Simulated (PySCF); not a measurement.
ClNa, charge -1, doublet, at the geometry of the source list (a state made from the parent by changing its charge; the spin is typed, not shown lowest) (in this run its highest filled SCF level lies above zero, so its values depend strongly on the basis, on diffuse functions most of all). Base run: PySCF with BLYP/6-31G**.

Input for PySCF:
```python
from pyscf import gto, scf, dft

mol = gto.M(
    atom='''
Na   -0.689200   -0.608700   -0.647300
Cl    0.689200    0.608700    0.647300
''',
    basis='6-31g**',
    charge=-1,
    spin=1,
    verbose=4,
)

mf = dft.UKS(mol)
mf.xc = 'blyp'
mf.kernel()
```

The base run was repeated with changes; each row names its change, and settings that it needs were set with it.

```json
[
 {"change": "base", "E (Eh)": "-622.53698", "HOMO (eV)": "1.54", "<S^2>": "0.750", "core-seconds (rough)": "3"},
 {"change": "functional = b3lyp5", "E (Eh)": "-622.46687", "HOMO (eV)": "1.06", "<S^2>": "0.750", "core-seconds (rough)": "2"},
 {"change": "functional = lda,vwn", "E (Eh)": "-620.21296", "HOMO (eV)": "1.32", "<S^2>": "0.750", "core-seconds (rough)": "1"},
 {"change": "functional = mn15", "E (Eh)": "-622.31153", "HOMO (eV)": "1.46", "<S^2>": "0.752", "core-seconds (rough)": "5"},
 {"change": "functional = camb3lyp", "E (Eh)": "-622.55321", "HOMO (eV)": "0.13", "<S^2>": "0.750", "core-seconds (rough)": "5"},
 {"change": "functional = b3lyp", "E (Eh)": "-622.57732", "HOMO (eV)": "0.98", "<S^2>": "0.750", "core-seconds (rough)": "2"},
 {"change": "functional = o3lyp", "E (Eh)": "-622.52671", "HOMO (eV)": "1.22", "<S^2>": "0.750", "core-seconds (rough)": "3"},
 {"change": "functional = tpssh", "E (Eh)": "-622.56761", "HOMO (eV)": "1.12", "<S^2>": "0.750", "core-seconds (rough)": "4"},
 {"change": "functional = r2scan", "E (Eh)": "-622.48798", "HOMO (eV)": "1.27", "<S^2>": "0.750", "core-seconds (rough)": "4"},
 {"change": "functional = lc_wpbe", "E (Eh)": "-622.35558", "HOMO (eV)": "-0.71", "<S^2>": "0.750", "core-seconds (rough)": "5"},
 {"change": "functional = b97m_v", "E (Eh)": "-622.38598", "HOMO (eV)": "1.90", "<S^2>": "0.753", "core-seconds (rough)": "30"},
 {"change": "functional = bp86", "E (Eh)": "-622.59583", "HOMO (eV)": "1.25", "<S^2>": "0.750", "core-seconds (rough)": "2"},
 {"change": "functional = revpbe", "E (Eh)": "-622.41862", "HOMO (eV)": "1.31", "<S^2>": "0.750", "core-seconds (rough)": "3"}
]
```

Absolute energies of different levels of theory aren't comparable as measures of quality.

Open shells are given as the SCF converged; they aren't shown to be the lowest states, and a large step between rows can be another state.
